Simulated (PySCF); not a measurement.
**Curvature of the energy in the electron number along the noble gases**

Calculated with PySCF 2.14, in def2-TZVP, non-relativistic, def2-TZVP with the def2 core potential (28 electrons), ECP, def2-TZVP with the def2 core potential (60 electrons), ECP: one orbital is emptied in steps, and each cell gives the departure of E from the straight line at half an electron, in eV (from a cubic fit). The exact functional gives zero.

| species | orbital | LDA | PBE | r2SCAN | PBE0 | BHandHLYP | LC-wPBE | wB97X | UHF |
| --- | --- | --- | --- | --- | --- | --- | --- | --- | --- |
| Ne | 2p beta | -2.23 | -2.13 | -1.86 | -1.40 | -0.69 | -0.78 | -0.76 | 0.77 |
| Ar | 3p beta | -1.43 | -1.38 | -1.24 | -0.95 | -0.54 | -0.22 | -0.31 | 0.35 |
| Xe | 5p beta | -1.07 | -1.03 | -0.94 | -0.72 | -0.44 | -0.04 | -0.15 | 0.22 |
| Rn | 6p beta | -1.01 | -0.98 | -0.89 | -0.69 | -0.42 | -0.02 | -0.14 | 0.20 |

Q: Estimate the missing row, Kr.

A: The calculation gives LDA -1.25; PBE -1.21; r2SCAN -1.11; PBE0 -0.84; BHandHLYP -0.50; LC-wPBE -0.12; wB97X -0.23; UHF 0.27.

Q: How does the mean departure depend on the functional?

A: LDA -1.40 eV; PBE -1.34 eV; r2SCAN -1.21 eV; PBE0 -0.92 eV; BHandHLYP -0.52 eV; LC-wPBE -0.23 eV; wB97X -0.32 eV; UHF 0.36 eV. Semilocal functionals are convex (delocalisation error), Hartree-Fock is concave or straight, and exact exchange removes curvature roughly in proportion to its share, so among the functionals the range-separated hybrids usually come closest to zero.

No spin-orbit coupling is included.

Run times: 40 timed runs behind this needed 0.11 to 9.1 s of wall time each (median 2.1 s), on one thread of Arm Neoverse V1 or Arm Neoverse V2. The hosts were shared, so the times are rough.
